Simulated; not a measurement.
fcc Ag, treated with HSE06 (plane waves, PAW).

An unreconstructed slab of the (111) face, at the r²SCAN geometry and not relaxed again under HSE06, has 6 atoms, two equal faces of 7.294 Å² each and an energy of -45562.1402 eV. A bulk cell of 3 atoms with the same orientation and in-plane k mesh has -22781.4211 eV. Energies are extrapolated to zero smearing.

Settings: plane-wave cutoff 500 eV, 12×12×1 k mesh (along the axes of the cell as run), Fermi–Dirac smearing 0.1 eV, scalar-relativistic PAW data made under PBE.

Worked out: γ = (E_slab − N E_bulk per atom)/2A = [-45562.1402 − 6 × (-22781.4211/3)]/(2 × 7.294) = 0.0481 eV/Å². With 16.022 J/m² per eV/Å² this is 0.77 J/m², or 0.35 eV per surface cell and face.

Note: exact exchange on metals is sensitive to the k mesh and can open a false gap; the run warned that its exchange threshold was loose for the stress.
